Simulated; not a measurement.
**Abstraction of Cl: CCl3F + C2HF2 → CCl2F + C2HClF2**

Species: CCl3F (trichlorofluoromethane) `FC(Cl)(Cl)Cl`, singlet; C2HF2 `[CH]=C(F)F`, doublet; CCl2F (dichlorofluoromethyl radical) `F[C](Cl)Cl`, doublet; C2HClF2 `FC(F)=CCl`, singlet. A radical takes Cl: the energy is the difference in strength between two C–Cl bonds in different surroundings.

Shapes, held fixed at every level: PBE0-D4/def2-TZVP. Programs: an electronic-structure code. The zero-point and thermal change to 298 K, harmonic and unscaled (PBE0-D4/def2-TZVP), is +5.5 kJ/mol.

```tsv
level	kind	ΔH(298 K) (kJ/mol)	core time (sum over the molecules)
HF/def2-SVP	Hartree–Fock	-76.4	–
r2SCAN-D4/def2-TZVPP	meta-GGA	-86.8	46 s
B3LYP-D4/def2-TZVPP	global hybrid	-91.9	38 s
BHLYP-D4/def2-TZVPP	global hybrid	-90.9	28 s
r2SCAN0-D4/def2-TZVPP	global hybrid	-89.5	45 s
wB97M-V/def2-TZVPP	range-separated hybrid	-83.0	86 s
wB97X-V/def2-TZVPP	range-separated hybrid	-91.0	60 s
B2PLYP/def2-TZVPP	double hybrid	-91.5	42 s
```

B2PLYP/def2-TZVPP gives ΔH(298 K) = -91.5 kJ/mol; the levels span -91.9 to -76.4. The median of the levels is -90.2. No measured value is set beside it here. Spin contamination: C2HF2 (⟨S²⟩ up to 0.90). Open shells run unrestricted. Core time is wall time times threads, on shared x86 and Arm servers, and rough.

Run times: 36 timed runs behind this (inputs of 4 to 6 atoms) took 1.1 to 73 s of wall time each (median 4.1 s), on 2 to 4 threads of Arm Neoverse V1 or Intel Xeon Platinum 8488C (where recorded). Some hosts were shared, so the times are rough. The program was a development build.
